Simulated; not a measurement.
We consider chalcopyrite AgGaSe₂, described by PBEsol-D3(BJ) (PAW).

Settings: plane-wave cutoff 520 eV, 8×8×8 k mesh, Fermi–Dirac smearing 0.01 eV, no spin polarisation, scalar-relativistic PAW data made under PBE.

Shape and atoms are relaxed at each volume.

Pressure at four volumes; x = ln(V/23.509 Å³). One pressure is withheld.

```csv
V (Å³/atom),x,P (GPa)
22.568,-0.0409,2.97
23.509,0.0000,0.00
23.979,0.0198,-1.25
24.449,0.0392,?
```

Problem. Pass a parabola P(x) through the three rows shown, estimate the bulk modulus and its pressure derivative near zero pressure, and predict the withheld pressure.

Solution. Slopes between the rows: (0.00 − (2.97))/(0.0000 − (-0.0409)) = -72.62 and (-1.25 − (0.00))/(0.0198 − (0.0000)) = -63.13 GPa. Their difference over the span 0.0607 is c = 9.49/0.0607 = 156.3 GPa, so P(x) = 2.97 + (-72.62)(x − (-0.0409)) + 156.3 (x − (-0.0409))(x − (0.0000)). At the middle row B = −dP/dx = −[-72.62 + 156.3 × 0.0409] = 66.2 GPa, and B′ = dB/dP = 2c/B = 4.7. At x = 0.0392 the parabola gives -2.36 GPa; the run gives -2.36 GPa. The Birch–Murnaghan fit to the energies at all volumes has B0 = 66.0 GPa and B′ = 4.6.

Note: the bulk modulus comes from volumes at which shape and atoms were relaxed.
